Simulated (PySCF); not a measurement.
## Excitation energies in several basis sets

Species: 1,1-dichloropropane, C₃H₆Cl₂.
SMILES: `CCC(Cl)Cl`

TDDFT with PBE0 (PySCF), vertical singlets, core orbitals frozen in the response, spherical d and f functions. Isolated species at its PBE0-D3(BJ)/def2-SVP geometry (one conformer only).

Question: Compare 6-31G*, def2-SVP, 6-31+G*, def2-SVPD, aug-cc-pVDZ, def2-TZVP and def2-TZVPD for this molecule.

Answer: 

```
      basis  functions  diffuse  S1 (eV)  S2 (eV)  S3 (eV)  S4 (eV)  S5 (eV)  LUMO (eV)  α (au)
     6-31G*         90       no     7.04     7.17     7.49     7.77     8.13       0.21    50.9
   def2-SVP        108       no     7.39     7.55     7.84     8.06     8.29       0.71    50.5
    6-31+G*        110      yes     6.88     7.00     7.33     7.58     7.83      -0.18    58.3
  def2-SVPD        162      yes     6.93     7.06     7.38     7.62     7.88      -0.12    66.0
aug-cc-pVDZ        177      yes     6.87     7.00     7.34     7.51     7.55      -0.16    66.3
  def2-TZVP        203       no     6.97     7.11     7.44     7.67     8.02       0.12    60.6
 def2-TZVPD        257      yes     6.76     6.89     7.22     7.46     7.72      -0.22    67.2
```

States are compared by their number. Against the largest diffuse basis here (def2-TZVPD, itself not a converged limit), sets without diffuse functions differ by up to 0.63 eV in S1 and 0.56 eV in S5; the smaller diffuse sets differ by up to 0.17 and 0.17 eV. S1 is led by HOMO-1→LUMO (97%) in def2-SVP and by HOMO→LUMO (95%) in def2-TZVPD. State by state, the largest deviation of a set without diffuse functions is S1 0.63, S2 0.65, S3 0.61, S4 0.60, S5 0.56 eV. The same number needn't mean the same state in each row. Against def2-TZVPD the polarisability deviates by -24% in 6-31G*, -25% in def2-SVP, -13% in 6-31+G*, -2% in def2-SVPD, -1% in aug-cc-pVDZ, -10% in def2-TZVP. A single + in a Pople set puts diffuse functions on heavy atoms only.

Wall-clock times with 11 atoms in the input: TDDFT PBE0/6-31G*, 7.1 s; TDDFT PBE0/def2-SVP, 9.4 s; TDDFT PBE0/6-31+G*, 9.7 s; TDDFT PBE0/aug-cc-pVDZ, 19 s; TDDFT PBE0/def2-TZVP, 24 s; TDDFT PBE0/def2-TZVPD, 37 s; TDDFT PBE0/def2-SVPD, 66 s. They ran on one thread of Arm Neoverse V1 or Arm Neoverse V2. This isn't a like-for-like benchmark. The hosts were shared with other jobs, which can slow a run.
